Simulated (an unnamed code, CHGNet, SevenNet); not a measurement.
# 1T (CdI2-type) ZrTe2: properties by level of theory

```json
[
 {"level (code)": "CHGNet 0.3.0 (CHGNet)", "lattice constant a (Å)": "3.980", "lattice parameter c (Å)": "8.208"},
 {"level (code)": "SevenNet-0 (SevenNet)", "lattice constant a (Å)": "3.979", "lattice parameter c (Å)": "6.668"},
 {"level (code)": "LDA (unnamed code)", "lattice constant a (Å)": "3.841", "lattice parameter c (Å)": "6.494"}
]
```

Caveats: the cell comes from a level without a dispersion term, which matters for the spacing of layers, chains or molecules (LDA, and CHGNet 0.3.0 and SevenNet-0, which were trained on PBE and PBE+U data without one); the relaxation could not lower the start's symmetry, so the cell can be a saddle point above a distorted one (CHGNet 0.3.0, SevenNet-0, LDA). The unnamed code's density-functional and Hartree–Fock values are scalar-relativistic unless marked +SOC, with PAW data made under PBE.

Computed values are for the static lattice.

The unnamed code is an electronic-structure program.
